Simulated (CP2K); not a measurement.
**Two attempts at P2H4 (diphosphine)**

Wanted: energy and forces of P2H4 (diphosphine), wB97X-D4/ccGRB-D (core potential, admm exchange BECKE88X, admm type typed, ngrids 5).

The results are computed with CP2K 2026.2.

1 further run of the same task is left out (set aside as unsound or not needed). Runs told in other sessions of the task aren't counted.

### 1 The structure to begin with

P2H4 has 6 atoms, charge 0, and is taken as a singlet. As SMILES, `PP`. The shape is that of a PBE0-D4/def2-TZVP optimisation. This is one conformer, not always the lowest.

Bond lengths: P1–P2 2.227 Å, P1–H3 1.422 Å, P1–H4 1.422 Å, P2–H5 1.422 Å, P2–H6 1.422 Å. Angles: P1–P2–H5 93.6°, P1–P2–H6 93.6°, P2–P1–H3 93.6°, P2–P1–H4 93.6°, H5–P2–H6 92.0°, H3–P1–H4 92.0°.

### 2 The input as first written

Contents of molecule.xyz:

```xyz
6

P      0.365100    -1.048800    -0.082300
P     -0.365200     1.049100     0.078100
H     -0.497000    -1.521600     0.945000
H     -0.572100    -1.392900    -1.094900
H      0.502800     1.524600    -0.942900
H      0.566400     1.389600     1.097000
```

Contents of molecule.inp:

```
&GLOBAL
 PROJECT molecule
 RUN_TYPE ENERGY_FORCE
 PRINT_LEVEL MEDIUM
&END GLOBAL

&FORCE_EVAL
 METHOD Quickstep
 &DFT
  BASIS_SET_FILE_NAME BASIS_ccGRB_UZH
  BASIS_SET_FILE_NAME BASIS_ADMM
  POTENTIAL_FILE_NAME POTENTIAL_UZH
  # Quickstep
  &QS
   METHOD GPW
   EPS_DEFAULT 1.0E-10
  &END QS
  &GRID
   CUTOFF 280
   REL_CUTOFF 50
   NGRIDS 5
  &END MGRID
  &POISSON
   PERIODIC NONE
   POISSON_SOLVER MT
   &MT
    ALPHA 7
    REL_CUTOFF 1.5
   &END MT
  &END POISSON
  # self-consistent field
  &SCF
   SCF_GUESS ATOMIC
   EPS_SCF 1.0E-06
   MAX_SCF 80
   ADDED_MOS 5
   &DIAGONALIZATION
    ALGORITHM STANDARD
   &END DIAGONALIZATION
   &MIXING
    METHOD DIRECT_P_MIXING
    ALPHA 0.4
   &END MIXING
  &END SCF
  &XC
   &XC_FUNCTIONAL
    &HYB_GGA_XC_WB97X
    &END HYB_GGA_XC_WB97X
   &END XC_FUNCTIONAL
   &HF
    FRACTION 1.0
    &SCREENING
     EPS_SCHWARZ 1.0E-09
    &END SCREENING
    &INTERACTION_POTENTIAL
     POTENTIAL_TYPE MIX_CL
     SCALE_COULOMB 0.157706
     SCALE_LONGRANGE 0.842294
     OMEGA 0.3
    &END INTERACTION_POTENTIAL
    &MEMORY
     MAX_MEMORY 1050
    &END MEMORY
   &END HF
   &VDW_POTENTIAL
    POTENTIAL_TYPE PAIR_POTENTIAL
    &PAIR_POTENTIAL
     TYPE DFTD4
     REFERENCE_FUNCTIONAL wB97X
    &END PAIR_POTENTIAL
   &END VDW_POTENTIAL
  &END XC
  &AUXILIARY_DENSITY_MATRIX_METHOD
   METHOD BASIS_PROJECTION
   ADMM_PURIFICATION_METHOD NONE
   EXCH_CORRECTION_FUNC BECKE88X
  &END AUXILIARY_DENSITY_MATRIX_METHOD
  # extra output
  &PRINT
   &MOMENTS
    PERIODIC F
    REFERENCE COM
    MAX_MOMENT 1
   &END MOMENTS
   &MO ON
    ENERGIES T
    OCCUPATION_NUMBERS T
    NDIGITS 6
    &EACH
     QS_SCF 0
    &END EACH
    ADD_LAST NUMERIC
   &END MO
   &HIRSHFELD OFF
   &END HIRSHFELD
  &END PRINT
 &END DFT
 # structure
 &SUBSYS
  &CELL
   ABC 10.1 12 11.2
   PERIODIC NONE
  &END CELL
  &TOPOLOGY
   COORD_FILE_NAME molecule.xyz
   COORD_FILE_FORMAT XYZ
   &CENTER_COORDINATES
   &END CENTER_COORDINATES
  &END TOPOLOGY
  &KIND P
   BASIS_SET ORB ccGRB-D-q5
   BASIS_SET AUX_FIT cpFIT3
   POTENTIAL GTH-PBE0-q5
  &END KIND
  &KIND H
   BASIS_SET ORB ccGRB-D-q1
   BASIS_SET AUX_FIT cpFIT3
   POTENTIAL GTH-PBE0-q1
  &END KIND
 &END SUBSYS
 &PRINT
  &FORCES ON
  &END FORCES
 &END PRINT
&END FORCE_EVAL
```

On the command line:

```sh
$ OMP_NUM_THREADS=1 cp2k.psmp -i molecule.inp > molecule.out 2>&1
```

What it wrote:

```text
Possible matches for unknown subsection

 GRID

   subsection MGRID in section %__ROOT__%FORCE_EVAL%DFT score:  109
   keyword LSD in section %__ROOT__%FORCE_EVAL%DFT score:  107
   subsection SIC in section %__ROOT__%FORCE_EVAL%DFT score:  107
   subsection PRINT in section %__ROOT__%FORCE_EVAL%DFT score:  107
   keyword UKS in section %__ROOT__%FORCE_EVAL%DFT score:  106

 *******************************************************************************
 *   ___                                                                       *
 *  /   \                                                                      *
 * [ABORT]                                                                     *
 *  \___/                 unknown subsection GRID of section DFT               *
 *    |                                                                        *
 *  O/|                                                                        *
 * /| |                                                                        *
 * / \                                               input/input_parsing.F:192 *
 *******************************************************************************

 ===== Routine Calling Stack =====

            4 section_vals_parse
            3 section_vals_parse
            2 section_vals_parse
            1 read_input

Program received signal SIGABRT: Process abort signal.
```

Run time: 0.32 s. Hardware: 1 thread of Arm Neoverse V1, shared host; peak memory 0.13 GiB.

### 3 Diagnosis

The input was rejected.

The log says `\___/                 unknown subsection GRID of section DFT`. Cause: unknown section.

### 4 Try two

molecule.xyz is that of step 2.

Contents of job.inp:

```
&GLOBAL
  PROJECT_NAME job
  RUN_TYPE ENERGY_FORCE
  PRINT_LEVEL MEDIUM
&END GLOBAL

&FORCE_EVAL
  METHOD Quickstep
  &DFT
    BASIS_SET_FILE_NAME BASIS_ccGRB_UZH
    BASIS_SET_FILE_NAME BASIS_ADMM
    POTENTIAL_FILE_NAME POTENTIAL_UZH
    &QS
      METHOD GPW
      EPS_DEFAULT 1.0E-10
    &END QS
    &MGRID
      CUTOFF 280
      REL_CUTOFF 50
      NGRIDS 5
    &END MGRID
    &POISSON
      PERIODIC NONE
      POISSON_SOLVER MT
      &MT
        ALPHA 7
        REL_CUTOFF 1.5
      &END MT
    &END POISSON
    &SCF
      SCF_GUESS ATOMIC
      EPS_SCF 1.0E-06
      MAX_SCF 80
      ADDED_MOS 5
      &DIAGONALIZATION
        ALGORITHM STANDARD
      &END DIAGONALIZATION
      &MIXING
        METHOD DIRECT_P_MIXING
        ALPHA 0.4
      &END MIXING
    &END SCF
    &XC
      &XC_FUNCTIONAL
        &HYB_GGA_XC_WB97X
        &END HYB_GGA_XC_WB97X
      &END XC_FUNCTIONAL
      &HF
        FRACTION 1.0
        &SCREENING
          EPS_SCHWARZ 1.0E-09
        &END SCREENING
        &INTERACTION_POTENTIAL
          POTENTIAL_TYPE MIX_CL
          SCALE_COULOMB 0.157706
          SCALE_LONGRANGE 0.842294
          OMEGA 0.3
        &END INTERACTION_POTENTIAL
        &MEMORY
          MAX_MEMORY 1050
        &END MEMORY
      &END HF
      &VDW_POTENTIAL
        POTENTIAL_TYPE PAIR_POTENTIAL
        &PAIR_POTENTIAL
          TYPE DFTD4
          REFERENCE_FUNCTIONAL wB97X
        &END PAIR_POTENTIAL
      &END VDW_POTENTIAL
    &END XC
    &AUXILIARY_DENSITY_MATRIX_METHOD
      METHOD BASIS_PROJECTION
      ADMM_PURIFICATION_METHOD NONE
      EXCH_CORRECTION_FUNC BECKE88X
    &END AUXILIARY_DENSITY_MATRIX_METHOD
    &PRINT
      &MOMENTS
        PERIODIC F
        REFERENCE COM
        MAX_MOMENT 1
      &END MOMENTS
      &MO ON
        ENERGIES T
        OCCUPATION_NUMBERS T
        NDIGITS 6
        &EACH
          QS_SCF 0
        &END EACH
        ADD_LAST NUMERIC
      &END MO
      &HIRSHFELD OFF
      &END HIRSHFELD
    &END PRINT
  &END DFT
  &SUBSYS
    &CELL
      ABC 10.1 12 11.2
      PERIODIC NONE
    &END CELL
    &TOPOLOGY
      COORD_FILE_NAME molecule.xyz
      COORD_FILE_FORMAT XYZ
      &CENTER_COORDINATES
      &END CENTER_COORDINATES
    &END TOPOLOGY
    &KIND P
      BASIS_SET ORB ccGRB-D-q5
      BASIS_SET AUX_FIT cpFIT3
      POTENTIAL GTH-PBE0-q5
    &END KIND
    &KIND H
      BASIS_SET ORB ccGRB-D-q1
      BASIS_SET AUX_FIT cpFIT3
      POTENTIAL GTH-PBE0-q1
    &END KIND
  &END SUBSYS
  &PRINT
    &FORCES ON
    &END FORCES
  &END PRINT
&END FORCE_EVAL
```

On the command line:

```sh
$ OMP_NUM_THREADS=1 cp2k.psmp job.inp > job.out
```

What it wrote:

```text
CP2K| version string:                                       CP2K version 2026.2
[...]
 GLOBAL| Method name                                                        CP2K
[...]
 GLOBAL| Run type                                                   ENERGY_FORCE
[...]
 DFT| Spin restricted Kohn-Sham (RKS) calculation                            RKS
 DFT| Multiplicity                                                             1
[...]
 DFT| Charge                                                                   0
[...]
 FUNCTIONAL| HYB_GGA_XC_WB97X:
[...]
 QS| Method:                                                                 GPW
[...]
 QS| Density cutoff [a.u.]:                                                140.0
[...]
 QS| Relative density cutoff [a.u.]:                                        25.0
[...]
                             - Atoms:                                          6
[...]
                             - Spherical basis functions:                     46
[...]
 Number of electrons:                                                         14
[...]
     1 P_Mix/Diag. 0.40E+00    2.2     1.29135713       -14.6940650702 -1.47E+01
[...]
    15 DIIS/Diag.  0.26E-06    1.7     0.00000041       -15.5131765106 -1.82E-12
  *** SCF run converged in    15 steps ***
[...]
  Overlap energy of the core charge distribution:               0.00000003282339
  Self energy of the core charge distribution:                -39.88713472979768
  Core Hamiltonian energy:                                      8.98765354613580
  Hartree energy:                                              20.07836806022372
  Exchange-correlation energy:                                 -2.32438625028635
  Hartree-Fock Exchange energy:                                -2.35641894323817
  Dispersion energy:                                           -0.01125822645507
  Total energy:                                               -15.51317651059436
[...]
  Dipole moment [Debye]
    X=  0.5931662E-05 Y= -0.8570509E-04 Z=  0.4032441E-02  Total=      0.0040334
 ENERGY| Total FORCE_EVAL ( QS ) energy [hartree]            -15.513176510594608
 FORCES| Atomic forces [hartree/bohr]
 FORCES|   Atom     x               y               z               |f|
 FORCES|      1  1.71576073E-02  2.25202464E-04 -6.39147028E-04   1.71709846E-02
 FORCES|      2 -1.69868245E-02 -2.48098198E-04  5.12491391E-04   1.69963646E-02
 FORCES|      3 -7.26324374E-03 -4.06119889E-03  7.76122504E-03   1.13791327E-02
 FORCES|      4 -7.79815463E-03 -3.26080173E-03 -7.41941172E-03   1.12468535E-02
 FORCES|      5  7.26390424E-03  4.14437303E-03 -7.68868962E-03   1.13602852E-02
 FORCES|      6  7.75439690E-03  3.21225060E-03  7.48566263E-03   1.12465270E-02
 FORCES| Sum     1.27685513E-04  1.17272802E-05  1.21306918E-05
 FORCES| Total atomic force                                       1.28795470E-04
[...]
```

Wall time 30 s (1 thread of Arm Neoverse V1, shared host); peak memory 0.9 GiB.

### 5 Results

Level: wB97X-D4/ccGRB-D (core potential, admm exchange BECKE88X, admm type typed, ngrids 5).

| quantity | value |
| --- | --- |
| total energy | -15.51318 Eh |
| dipole moment | 0.00 D |
| HOMO energy | -9.16 eV |
| LUMO energy | 1.91 eV |
| HOMO–LUMO gap | 11.07 eV |
| dispersion energy | -29.56 kJ/mol |
| largest force on an atom | 0.883 eV/Å |

In words: The largest force is 0.88 eV/Å: the shape isn't a stationary point for this species at this level.
